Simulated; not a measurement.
Worked example: correlation energy of AlAs⁺, quartet

Geometry: a point of a stretch scan, not a stationary point.

```xyz
2

Al    0.0000    0.0000    0.0000
As    0.0000    0.0000    6.9120
```

Basis cc-pVDZ. Correlated methods freeze the noble-gas cores and the filled d shells of p-block atoms, which leaves 7 electrons in 26 orbitals. R marks a restricted (for open shells ROHF) determinant. No spin–orbit coupling is included, and no scalar relativity.

Full CI is exact within this basis and frozen core; it isn't the basis-set limit.

Runs differ by some tens of microhartree through their thresholds and, for an open shell, their frozen cores, so steps under 0.03 kcal/mol mean nothing.

| level | total energy (hartree) |
| --- | --- |
| RHF | -2475.834743 |
| RMP2 | -2475.914689 |
| RCCSD | -2475.942896 |
| RCCSD(T) | -2475.943627 |
| RCCSDT | -2475.943816 |
| RCCSDT(Q) | -2475.943874 |
| full CI | -2475.943891 |

Q: What is the correlation energy at full CI, and what share of it do RMP2 and RCCSD(T) recover?

A: E(corr) = -2475.943891 − (-2475.834743) = -0.109148 hartree = -2.970 eV. RMP2: -0.079946 / -0.109148 = 73.25 %. RCCSD(T): -0.108884 / -0.109148 = 99.76 %.

Q: By how many kcal/mol does RCCSD(T) miss full CI (1 hartree = 627.509 kcal/mol), and which steps make up the rest?

A: -2475.943627 − (-2475.943891) = 0.000264 hartree = 0.17 kcal/mol. Steps: RCCSDT − RCCSD(T) = -0.12, RCCSDT(Q) − RCCSDT = -0.04, full CI − RCCSDT(Q) = -0.01 kcal/mol. That is within 1 kcal/mol of the reference in this basis, which itself misses far more of the correlation at the basis-set limit.

Time and hardware: 21 timed runs behind this (inputs of 2 atoms; 1 unconverged or failed) lasted 0.66 s to 2.7 min of wall time each (median 2.1 s), on one thread of Arm Neoverse V2. Of these: CCSD(T)/cc-pVDZ (2 runs), 0.81 to 0.87 s each; CCSDT(Q)/cc-pVDZ (2 runs), 3.4 to 3.7 s each. Launch command: `dft run in.yaml --threads 1 --pin off --events-out ev --progress --plain --max-ram 2393MiB`. Each time covers all that its run computed. The hosts were shared with other jobs. The program was a development build.
